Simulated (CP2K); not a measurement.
# Si3H7 (SMILES [SiH3][SiH][SiH3]): AM1

What is the energy change on altering one bond length of Si3H7 at AM1? 

Program for the calculation: CP2K 2026.2.

5 further runs of the same task are left out: 5 set aside as unsound or not needed. Runs told in other sessions of the task aren't counted.

### Step 1. Starting point

The species is Si3H7 (10 atoms), meant as a doublet with charge 0. SMILES: `[SiH3][SiH][SiH3]`. The coordinates come from a PBE0-D4/def2-TZVP relaxation.

Bond lengths: Si1–Si2 2.324 Å, Si2–Si3 2.324 Å, Si1–H4 1.487 Å, Si1–H5 1.487 Å, Si1–H6 1.490 Å, Si2–H7 1.491 Å, Si3–H8 1.487 Å, Si3–H9 1.490 Å, Si3–H10 1.487 Å. Some angles: Si1–Si2–Si3 117.3°, Si1–Si2–H7 113.2°, Si3–Si2–H7 113.2°, Si2–Si1–H4 108.6°, Si2–Si1–H5 110.1°, Si2–Si1–H6 112.2°, Si2–Si3–H8 108.6°, Si2–Si3–H9 112.2°, Si2–Si3–H10 110.1°, H4–Si1–H5 109.1°.

### Step 2. A single-point energy at AM1

molecule.xyz

```xyz
10

Si    -1.326900     0.854900    -1.209200
Si     0.719400    -0.131600    -0.719600
Si     1.000400    -1.003300     1.416100
H     -2.411900    -0.065200    -0.777100
H     -1.443700     1.089800    -2.673000
H     -1.505500     2.157900    -0.508900
H      1.885800     0.672200    -1.184600
H     -0.178100    -1.849500     1.741300
H      1.115000     0.064100     2.449300
H      2.228500    -1.840300     1.468800
```

molecule.inp

```
&GLOBAL
 PROJECT_NAME molecule
 RUN_TYPE ENERGY
 PRINT_LEVEL MEDIUM
&END GLOBAL

&FORCE_EVAL
 METHOD QUICKSTEP
 &DFT
  MULTIPLICITY 2
  UKS T
  &QS
   METHOD AM1
   EPS_DEFAULT 1.0E-10
   &SE
    &COULOMB
     CUTOFF [angstrom] 50
     RC_RANGE [angstrom] 0
    &END COULOMB
    &EXCHANGE
     CUTOFF [angstrom] 50
     RC_RANGE [angstrom] 0
    &END EXCHANGE
   &END SE
  &END QS
  &POISSON
   PERIODIC NONE
   POISSON_SOLVER ANALYTIC
  &END POISSON
  &SCF
   SCF_GUESS ATOMIC
   EPS_SCF 1.0E-06
   MAX_SCF 150
   ADDED_MOS 2
   &DIAGONALIZATION
    ALGORITHM STANDARD
   &END DIAGONALIZATION
   &MIXING
    METHOD DIRECT_P_MIXING
    ALPHA 0.4
   &END MIXING
  &END SCF
  &PRINT
   &MOMENTS
    PERIODIC F
    REFERENCE COM
    MAX_MOMENT 1
   &END MOMENTS
   &MO ON
    ENERGIES T
    OCCUPATION_NUMBERS T
    NDIGITS 6
    &EACH
     QS_SCF 0
    &END EACH
    ADD_LAST NUMERIC
   &END MO
   &HIRSHFELD OFF
   &END HIRSHFELD
  &END PRINT
 &END DFT
 &SUBSYS
  &CELL
   ABC 20.6 20 21.1
   PERIODIC NONE
  &END CELL
  &TOPOLOGY
   COORD_FILE_NAME molecule.xyz
   COORD_FILE_FORMAT XYZ
   &CENTER_COORDINATES
   &END CENTER_COORDINATES
  &END TOPOLOGY
 &END SUBSYS
&END FORCE_EVAL
```

Run with:

```console
$ OMP_NUM_THREADS=1 cp2k.psmp -i molecule.inp > molecule.out 2>&1
```

Output:

```text
CP2K| version string:                                       CP2K version 2026.2
[...]
 GLOBAL| Method name                                                        CP2K
[...]
 GLOBAL| Run type                                                         ENERGY
[...]
                             - Atoms:                                         10
[...]
                             - Spherical basis functions:                     19
[...]
 Number of electrons:                                                         10
[...]
     1 P_Mix/Diag. 0.40E+00    0.0     0.42288751        -9.3906070481 -9.39E+00
[...]
    21 DIIS/Diag.  0.26E-06    0.0     0.00000045       -12.6803343122 -7.22E-12
  *** SCF run converged in    21 steps ***
  Core-core repulsion energy [eV]:                            726.88722318409259
  Core Hamiltonian energy [eV]:                              -475.93655892192714
  Two-electron integral energy [eV]:                        -1192.00021731982156
  Electronic energy [eV]:                                   -1071.93666758183781
  Total energy [eV]:                                         -345.04944439774533
  Atomic reference energy [eV]:                               346.69641431883508
  Heat of formation [kcal/mol]:                                37.98003165213998
[...]
 SE_DIPOLE| Moment [Debye]          0.01126967      -0.10261672      -0.08246284
 SE_DIPOLE| Derivative [a.u.]       0.00000000       0.00000000       0.00000000
 ENERGY| Total FORCE_EVAL ( QS ) energy [hartree]            -12.680334312163595
[...]
```

Run time: 0.3 s. Hardware: 1 thread of Arm Neoverse V1, shared host; peak memory 0.14 GiB.

### Step 3. The distorted shape at the same level

molecule.xyz

```xyz
10

Si    -0.973336     1.108770    -1.306764
Si     1.072964     0.122270    -0.817164
Si     1.353964    -0.749430     1.318536
H     -2.058336     0.188670    -0.874664
H     -1.090136     1.343670    -2.770564
H     -1.151936     2.411770    -0.606464
H      2.239364     0.926070    -1.282164
H     -0.178100    -1.849500     1.741300
H      1.468564     0.317970     2.351736
H      2.582064    -1.586430     1.371236
```

molecule.inp

```
&FORCE_EVAL
   METHOD QUICKSTEP
   &DFT
      MULTIPLICITY 2
      LSD T
      &QS
         METHOD AM1
         EPS_DEFAULT 1.0E-10
         &SE
            &COULOMB
               CUTOFF [angstrom] 50
               RC_RANGE [angstrom] 0
            &END COULOMB
            &EXCHANGE
               CUTOFF [angstrom] 50
               RC_RANGE [angstrom] 0
            &END EXCHANGE
         &END SE
      &END QS
      # cluster boundary conditions
      &POISSON
         PERIODIC NONE
         POISSON_SOLVER ANALYTIC
      &END POISSON
      &SCF
         SCF_GUESS ATOMIC
         EPS_SCF 1.0E-06
         MAX_SCF 150
         ADDED_MOS 2
         &DIAGONALIZATION
            ALGORITHM STANDARD
         &END DIAGONALIZATION
         &MIXING
            METHOD DIRECT_P_MIXING
            ALPHA 0.4
         &END MIXING
      &END SCF
      &PRINT
         &MOMENTS
            PERIODIC F
            REFERENCE COM
            MAX_MOMENT 1
         &END MOMENTS
         &MO ON
            ENERGIES T
            OCCUPATION_NUMBERS T
            NDIGITS 6
            &EACH
               QS_SCF 0
            &END EACH
            ADD_LAST NUMERIC
         &END MO
         &HIRSHFELD OFF
         &END HIRSHFELD
      &END PRINT
   &END DFT
   &SUBSYS
      &CELL
         ABC 20.6 20.3 21.1
         PERIODIC NONE
      &END CELL
      &TOPOLOGY
         COORD_FILE_NAME molecule.xyz
         COORD_FILE_FORMAT XYZ
         &CENTER_COORDINATES
         &END CENTER_COORDINATES
      &END TOPOLOGY
   &END SUBSYS
&END FORCE_EVAL

&GLOBAL
   PROJECT_NAME molecule
   RUN_TYPE ENERGY
   PRINT_LEVEL MEDIUM
&END GLOBAL
```

Run with:

```console
$ OMP_NUM_THREADS=1 cp2k.psmp -i molecule.inp -o molecule.out
```

Output:

```text
CP2K| version string:                                       CP2K version 2026.2
[...]
 GLOBAL| Method name                                                        CP2K
[...]
 GLOBAL| Run type                                                         ENERGY
[...]
                             - Atoms:                                         10
[...]
                             - Spherical basis functions:                     19
[...]
 Number of electrons:                                                         10
[...]
     1 P_Mix/Diag. 0.40E+00    0.0     0.42291998        -9.4343003212 -9.43E+00
[...]
    30 DIIS/Diag.  0.24E-06    0.0     0.00000081       -12.6373874943 -2.97E-12
  *** SCF run converged in    30 steps ***
  Core-core repulsion energy [eV]:                            717.73231321032085
  Core Hamiltonian energy [eV]:                              -476.27028786510044
  Two-electron integral energy [eV]:                        -1170.68565479378981
  Electronic energy [eV]:                                   -1061.61311526199552
  Total energy [eV]:                                         -343.88080205167455
  Atomic reference energy [eV]:                               346.69641431883508
  Heat of formation [kcal/mol]:                                64.92956650729478
[...]
 SE_DIPOLE| Moment [Debye]          0.19335692       0.03862028      -0.12331804
 SE_DIPOLE| Derivative [a.u.]       0.00000000       0.00000000       0.00000000
 ENERGY| Total FORCE_EVAL ( QS ) energy [hartree]            -12.637387494308566
[...]
```

It took 0.32 s on 1 thread of Arm Neoverse V1, shared host; peak memory 0.14 GiB.

### Step 4. What came out

Level: AM1.

```
                                                          quantity          value
                                         first shape: total energy   -12.68033 Eh
                                        first shape: dipole moment         0.13 D
                   first shape: HOMO energy (highest over α and β)       -9.33 eV
                    first shape: LUMO energy (lowest over α and β)       -1.55 eV
                                    first shape: heat of formation  38.0 kcal/mol
                                     distorted shape: total energy   -12.63739 Eh
                                    distorted shape: dipole moment         0.23 D
               distorted shape: HOMO energy (highest over α and β)       -9.30 eV
                distorted shape: LUMO energy (lowest over α and β)       -1.52 eV
                                distorted shape: heat of formation  64.9 kcal/mol
energy change with the Si3–H8 bond stretched from 1.487 to 1.933 Å       1.169 eV
```

What this shows: With the Si3–H8 bond stretched from 1.487 to 1.933 Å the energy rises by 1.17 eV (27 kcal/mol). The first shape isn't relaxed at this level, so the change isn't measured from a minimum.
